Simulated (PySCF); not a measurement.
**[NH2]− (SMILES [NH2-]): levels of theory compared**

We compute a comparison of 6 runs (SVWN5/6-31G, UMP2/6-31G, CCSDTQ/6-31G, NEVPT2(2,2)/6-31G, NEVPT2(8,6)/6-31G, UCCSD(T)/6-31G) of [NH2]−. 

Program for the calculation: PySCF 2.14.0.

## Step 1: The system as given

The species is [NH2]− (3 atoms), meant as a singlet with charge -1. SMILES: `[NH2-]`. The N1–H3 distance was set to 1.541 Å, away from the relaxed value. At this shape a bond of the SMILES string is far longer than usual.

Bond lengths: N1–H2 1.027 Å. A long bond or contact: N1–H3 1.541 Å.

## Step 2: The energy at SVWN5/6-31G (run 1)

Input file geometry.xyz:

```xyz
3

N      0.747142    -0.005404     0.415395
H      0.530442     0.998796     0.402695
H     -0.467700    -0.598200    -0.324700
```

Input file job.py:

```python
from pyscf import gto, dft

mol = gto.M(
    atom='geometry.xyz',
    max_memory=1860,
    verbose=4,
    charge=-1,
    basis='6-31g',
)

mf = dft.RKS(mol, xc='svwn')
mf.conv_tol = 1e-10
mf.grids.level = 5
mf.kernel()
if not mf.converged:
    mf = mf.newton().run(mf.mo_coeff, mf.mo_occ)

e_tot = mf.e_tot
print('E(%s) = %.9f' % ('SVWN5', e_tot))
```

Run with:

```sh
OMP_NUM_THREADS=1 python job.py
```

Log:

```text
PySCF version 2.14.0

[... 73 lines left out ...]
converged SCF energy = -55.2894273162697
E(SVWN5) = -55.289427316
```

It took 1.3 s on 1 thread of Arm Neoverse V1, shared host; peak memory 0.13 GiB.

## Step 3: The energy at UMP2/6-31G (run 2)

Input file input.py:

```python
from pyscf import gto, mp

mol = gto.M(
    atom='N 0.747142 -0.005404 0.415395; H 0.530442 0.998796 0.402695; H -0.467700 -0.598200 -0.324700',
    basis='6-31g',
    charge=-1,
    max_memory=1860,
    verbose=3,
)

mf = mol.UHF()
mf.conv_tol = 1e-10
mf.kernel()
if not mf.converged:
    mf = mf.newton().run(mf.mo_coeff, mf.mo_occ)
for _ in range(3):
    mo, _, stable, _ = mf.stability(return_status=True)
    if stable:
        break
    mf.kernel(mf.make_rdm1(mo, mf.mo_occ))

pt = mp.MP2(mf, frozen=1).run()
e_final = pt.e_tot
print('E(%s) = %.9f' % ('MP2', e_final))
```

Run with:

```sh
OMP_NUM_THREADS=1 python input.py
```

Log:

```text
converged SCF energy = -55.3955040912303  <S^2> = 1.0087398e-10  2S+1 = 1
<class 'pyscf.scf.uhf.UHF'> wavefunction is stable in the internal stability analysis
E(UMP2) = -55.5150095207214  E_corr = -0.119505429491059
E(SCS-UMP2) = -55.5177812543268  E_corr = -0.122277163096524
E(MP2) = -55.515009521
```

Run time: 0.85 s. Hardware: 1 thread of Arm Neoverse V1, shared host; peak memory 0.12 GiB.

Runs 3 to 5 aren't shown in full; the table further down has their settings and results.

## Step 4: The energy at UCCSD(T)/6-31G (run 6)

Input file input.py:

```python
from pyscf import gto, scf, cc

mol = gto.M(
    atom='''
N    0.747142  -0.005404   0.415395
H    0.530442   0.998796   0.402695
H   -0.467700  -0.598200  -0.324700
''',
    charge=-1,
    verbose=4,
    max_memory=1860,
    basis='6-31g',
)

mf = scf.UHF(mol)
mf.conv_tol = 1e-10
mf.kernel()
if not mf.converged:
    mf = mf.newton().run(mf.mo_coeff, mf.mo_occ)
for _ in range(3):
    mo, _, stable, _ = mf.stability(return_status=True)
    if stable:
        break
    mf.kernel(mf.make_rdm1(mo, mf.mo_occ))

mycc = cc.CCSD(mf, frozen=1)
mycc.kernel()
e_t = mycc.ccsd_t()
etot = mycc.e_tot + e_t
print(f'total energy: {etot:.8f} hartree')
```

Run with:

```sh
OMP_NUM_THREADS=1 python input.py
```

Log:

```text
PySCF version 2.14.0

[... 95 lines left out ...]
converged SCF energy = -55.3955040912303  <S^2> = 1.0087398e-10  2S+1 = 1
[... 14 lines left out ...]
Init t2, MP2 energy = -0.119505435323721
[... 13 lines left out ...]
UCCSD converged
[... 2 lines left out ...]
total energy: -55.53652959 hartree
```

Wall time 1 s (1 thread of Arm Neoverse V1, shared host); peak memory 0.12 GiB.

## Step 5: The series

| run | level | integration grid | frozen core orbitals | energy (Eh) | HOMO energy (eV) | LUMO energy (eV) | HOMO–LUMO gap (eV) | wall time |
| --- | --- | --- | --- | --- | --- | --- | --- | --- |
| 1 | SVWN5/6-31G | 5 | – | -55.289427 | 5.20 | 6.98 | 1.78 | 1.3 s |
| 2 | UMP2/6-31G | – | 1 | -55.515010 | -1.35 | 12.25 | 13.59 | 0.85 s |
| 3 | CCSDTQ/6-31G | – | 1 | -55.537020 | -1.35 | 12.25 | 13.59 | 29 s |
| 4 | NEVPT2(2,2)/6-31G | – | – | -55.526331 | -1.35 | 12.25 | 13.59 | 0.97 s |
| 5 | NEVPT2(8,6)/6-31G | – | – | -55.524181 | -1.35 | 12.25 | 13.59 | 1.2 s |
| 6 | UCCSD(T)/6-31G | – | 1 | -55.536530 | -1.35 | 12.25 | 13.59 | 1 s |

## Step 6: What came out

```
                                                    quantity         value
                                         run 6: total energy  -55.53653 Eh
                  run 6: HOMO energy (Hartree–Fock orbitals)      -1.35 eV
                  run 6: LUMO energy (Hartree–Fock orbitals)      12.25 eV
run 6: HOMO–LUMO gap (to an unbound level, set by the basis)      13.59 eV
           run 6: correlation energy (1 core orbital frozen)    -141.0 mEh
                                       run 6: (T) correction     -3.68 mEh
                                        run 6: T1 diagnostic         0.022
```

What this shows: In run 1 the HOMO lies above zero, so the outermost electron may be held by the basis alone. All runs together took 34 s, the longest 29 s.
